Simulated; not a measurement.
# Relaxing protactinium (body-centred tetragonal)

Level of theory: DFT, LDA (PW92), plane waves (420 eV) with PAW, scalar-relativistic. (PAW data from PBE, frozen cores regenerated.)

k-point mesh 12×12×11, Fermi-Dirac smearing 0.1 eV, no spin polarisation. The volume is held at 106.0 % of the element's usual volume; shape and atoms relax.

Starting structure:

```yaml
crystal:
  lattice:
    - [-2.00094, 2.00094, 1.65072]
    - [2.00094, -2.00094, 1.65072]
    - [2.00094, 2.00094, -1.65072]
  atoms:
    - { symbol: Pa, position: [0.00000, 0.00000, 0.00000] }
```

Task: What cell and pressure does it end with?

Result: C2/m (spin ignored) with a = 4.033 Å, c = 3.251 Å (c/a = 0.806), at -12.0 GPa.

Task: How much energy does the relaxation gain?

Result: 3.8 meV per atom.

Path of the relaxation (the plane waves are chosen anew near the end, which can shift the energy a little):

| step | E − E(final) (meV/atom) | V (Å³/atom) | P (GPa) | max force (eV/Å) |
| --- | --- | --- | --- | --- |
| 0 | 3.78 | 26.436 | -12.01 | 0.000 |
| 1 | 0.44 | 26.436 | -11.96 | 0.000 |
| 2 | -0.01 | 26.436 | -11.99 | 0.000 |
| 3 | 0.00 | 26.436 | -11.98 | 0.000 |

The k-point mesh keeps fewer symmetry operations than the starting structure has, so the cell can leave it.

The run behind this took 4.5 s of wall time on 4 threads (processor not recorded). The program was a development build.
